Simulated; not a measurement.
CH$_{5}$N, charge -1, doublet, at the geometry of the source list (a state made from the parent by changing its charge; the spin is typed, not shown lowest) (a gas-phase anion, which may not be bound at this level). Base run: the program with B3LYP/3-21G.

The input:
Input:
```yaml
crystal:
  periodic: [false, false, false]
  atoms:
    - {symbol: C, position_ang: [-0.56500000, 0.09650000, -0.01810000]}
    - {symbol: N, position_ang: [0.84900000, -0.09110000, -0.30040000]}
    - {symbol: H, position_ang: [-1.13450000, -0.61880000, -0.61070000]}
    - {symbol: H, position_ang: [-0.84960000, 1.10190000, -0.32720000]}
    - {symbol: H, position_ang: [-0.83900000, -0.03220000, 1.03900000]}
    - {symbol: H, position_ang: [1.13770000, -1.02450000, -0.02250000]}
    - {symbol: H, position_ang: [1.40140000, 0.56820000, 0.23990000]}
basis:
  gaussian:
    orbitals: 3-21G.json
hamiltonian:
  xc: b3lyp
total_charge: -1
magnetization: {spin_polarized: true, initial_magnetization: 1}
```
The basis file holds 3-21G in the JSON format of the Basis Set Exchange.

The base run was repeated with changes; each row names its change, and settings that it needs were set with it.

```
change                                                            ΔE vs base (eV)  <S^2>
----------------------------------------------------------------  ---------------  -----
base                                                                         0.00  0.751
charge = -1; multiplicity = 6                                               18.60  8.755
charge = -1; multiplicity = 4                                                7.63  3.753
charge = 0; multiplicity = 3                                                 1.57  2.002
charge = 0; multiplicity = 1                                                -5.50  0.000
charge = -2; multiplicity = 1                                               12.25  0.000
reference = restricted open-shell                                            0.01  0.750
charge = -1; multiplicity = 6; reference = restricted open-shell            18.66  8.750
charge = -1; multiplicity = 4; reference = restricted open-shell             7.66  3.750
charge = 1; multiplicity = 2                                                 3.54  0.753
charge = 0; multiplicity = 3; reference = restricted open-shell              1.59  2.000
```

All states are at the same geometry, so the differences are vertical. Another spin state of an ion may lie lower. Anions depend strongly on diffuse functions, and one that lies above the neutral species isn't bound at this level. A row whose <S^2> is well above S(S+1) is a mixture of spin states.
